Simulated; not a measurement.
Born–Oppenheimer molecular dynamics of H₂N (3 atoms, charge -1, multiplicity 1). It starts from a relaxed structure.

Level of theory: RKS PBE0/def2-SVP.

- ensemble: NVT, Langevin thermostat
- time step: 0.5 fs
- steps asked: 400
- set temperature: 300 K
- friction: 0.02 /fs
- seed: 533790

First frame:

```xyz
3
Properties=species:S:1:pos:R:3
N 0.371 -0.220 0.183
H 0.105 0.796 0.144
H -0.476 -0.576 -0.327
```

Task: What does the run give?

Result: The run went to its last step.

```json
{
  "steps done": "400",
  "time covered": "200 fs",
  "mean temperature over the second half": "340 K",
  "spread of the potential energy over the second half": "9.2 meV per atom",
  "mean potential energy of the second half above the start": "16.3 meV per atom"
}
```

The mean temperature of the second half is 13 % above the set value. A run of 0.2 ps of so small a system gives no equilibrium averages. Limits of this set-up: an anion without diffuse functions, the dipole of an ion depends on the origin.

Task: What happens to the structure?

Result: The same pairs are bonded in the first frame and the last. Pairs count as bonded within 1.25 times the sum of covalent radii (0.12 Å more for H–H). This is one draw of velocities; another would differ in detail.

Task: How do temperature and energy run in time?

Result: 
```tsv
time (fs)	T (K)	potential energy less start (eV)
0.0	200	0.000
6.5	266	0.014
13.0	109	0.088
19.5	238	0.068
26.0	281	0.059
32.5	331	0.053
39.0	271	0.038
45.5	107	0.070
52.0	263	0.016
58.5	243	0.023
65.0	95	0.083
71.5	289	0.035
78.0	456	0.037
84.5	441	0.015
91.0	315	0.054
97.5	290	0.041
104.0	362	0.023
110.5	440	0.003
117.0	202	0.018
123.5	154	0.079
130.0	358	0.079
136.5	513	0.030
143.0	568	0.032
149.5	512	0.054
156.0	488	0.030
162.5	419	0.021
169.0	134	0.052
175.5	160	0.080
182.0	202	0.139
188.5	376	0.032
195.0	348	0.049
```

Run time: 55 s on 1 thread of Arm Neoverse V2, with other jobs on the host, peak memory 0.08 GiB.
